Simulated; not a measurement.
Species: CH$_{3}$F$_{2}$Si, net charge 0, doublet state. It need not be the lowest isomer of its formula. SMILES: F[Si](F)C
Structure (B3LYP-D3(BJ)/def2-TZVP minimum search):
```
C
H 1 1.0901
H 1 1.0901 2 109.01
H 1 1.0935 2 109.06 3 -118.99
Si 1 1.8703 2 110.57 3 121.75
F 5 1.6052 1 108.45 2 62.21
F 5 1.6052 6 106.05 1 -116.30
```
Charge 0, spin multiplicity 2.


Property: enthalpy of formation at 298 K (from the atomisation energy, B3LYP-D3(BJ)/def2-TZVP harmonic zero-point and thermal terms from the program, and the atoms' enthalpies of formation in the G2/97 table, which holds older values for B and Si; no spin-orbit terms, and no core term in the frozen-core levels), in eV. Valence correlation only, unless marked. UHF or UKS for open shells. Spin-orbit coupling is left out. No relativistic terms. The coupled-cluster limit lacks core correlation, which all-electron functionals hold. CBS(X,Y): correlation extrapolated as X^-3; Hartree-Fock from the larger set (for Q and 5 zeta extrapolated as (X+1)exp(-9√X)). The bracket is a focal-point correction in the basis named.

```tsv
level	program	enthalpy of formation at 298 K (eV)
HF/cc-pV(5+d)Z	unnamed code	-0.16
SVWN5/def2-TZVPD	unnamed code	-10.75
revPBE-D3(BJ)/def2-TZVPD	unnamed code + dftd3	-6.44
B3LYP-D4/def2-TZVPD	unnamed code + dftd4	-6.73
B3LYP/def2-TZVPD	unnamed code	-6.54
PBE0-D3(BJ)/def2-TZVPD	unnamed code + dftd3	-6.70
r2SCAN0/def2-TZVPD	unnamed code	-6.46
CAM-B3LYP-D3(BJ)/def2-TZVPD	unnamed code + dftd3	-6.98
CAM-B3LYP/def2-TZVPD	unnamed code	-6.89
B2GP-PLYP-D4/def2-TZVPD	unnamed code + dftd4	-6.56
MP2/6-31G	unnamed code	-1.41
MP2/CBS(cc-pV(T+d)Z,cc-pV(Q+d)Z)	unnamed code	-7.73
RI-MP2/cc-pV(T+d)Z	unnamed code	-6.87
RI-MP2/CBS(cc-pV(T+d)Z,cc-pV(Q+d)Z)	unnamed code	-7.73
SCS-MP2/STO-3G	unnamed code	-3.06
SCS-MP2/6-31G	unnamed code	-1.25
CCSD/CBS(cc-pV(T+d)Z,cc-pV(Q+d)Z)	unnamed code	-6.53
CCSD(T)/6-31G	unnamed code	-1.05
CCSD(T)/cc-pV(D+d)Z	unnamed code	-4.03
RI-MP2/CBS(cc-pV(T+d)Z,cc-pV(Q+d)Z)+[CCSD(T)-MP2]/cc-pV(Q+d)Z	unnamed code	-6.94
CCSD(T)/CBS(cc-pV(Q+d)Z,cc-pV(5+d)Z)	unnamed code	-6.96
```
